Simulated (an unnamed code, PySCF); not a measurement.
System: CH₂O₃, net charge 0, singlet state. SMILES: O=C(O)O
Coordinates optimised at B3LYP-D3(BJ)/def2-TZVP (unnamed code):
```xyz
6

O      1.1151    -0.6315     0.0422
C     -0.0043     0.1007    -0.0098
O     -0.0547     1.2964    -0.1267
O     -1.0581    -0.7186     0.0897
H      1.8553    -0.0133    -0.0319
H     -1.8479    -0.1617     0.0490
```
Charge 0, spin multiplicity 1.


Quantity: enthalpy of formation at 298 K (from the atomisation energy, B3LYP-D3(BJ)/def2-TZVP harmonic zero-point and thermal terms from PySCF, and the atoms' enthalpies of formation in the G2/97 table; no spin-orbit terms, and no core term in the frozen-core levels), in kJ/mol. Cores are frozen in the correlated levels unless marked. Open shells are spin-unrestricted. Spin-orbit coupling is left out. No relativistic terms. The coupled-cluster limit lacks core correlation, which all-electron functionals hold. CBS marks a two-point X^-3 extrapolation of the correlation energy; Hartree-Fock from the larger set. [CCSD(T)-MP2]/basis is that difference in the basis named.

| level | program | enthalpy of formation at 298 K (kJ/mol) |
|---|---|---|
| BLYP-D3(BJ)/def2-TZVPD | unnamed code + dftd3 | -636.2 |
| TPSSh-D3(BJ)/def2-TZVPD | PySCF + dftd3 | -553.6 |
| HSE06-D3(BJ)/def2-TZVPD | unnamed code + dftd3 | -613.2 |
| HSE06/def2-TZVPD | unnamed code | -609.3 |
| B2PLYP-D4/def2-TZVPD | unnamed code + dftd4 | -582.4 |
| MP2/6-31G | unnamed code | -51.9 |
| RI-MP2/aug-cc-pVTZ | unnamed code | -660.3 |
| RI-MP2/aug-cc-pVQZ | unnamed code | -703.2 |
| RI-MP2/CBS(cc-pVTZ,cc-pVQZ) | unnamed code | -729.7 |
| SCS-MP2/STO-3G | unnamed code | 127.4 |
| SCS-MP2/aug-cc-pVDZ | unnamed code | -477.2 |
| CCSD/aug-cc-pVTZ | unnamed code | -479.5 |
| CCSD(T) with core electrons/cc-pwCVTZ | unnamed code | -539.4 |
| RI-MP2/CBS(cc-pVTZ,cc-pVQZ)+[CCSD(T)-MP2]/cc-pVDZ | unnamed code | -627.5 |
| RI-MP2/CBS(aug-cc-pVTZ,aug-cc-pVQZ)+[CCSD(T)-MP2]/aug-cc-pVTZ | unnamed code | -614.8 |
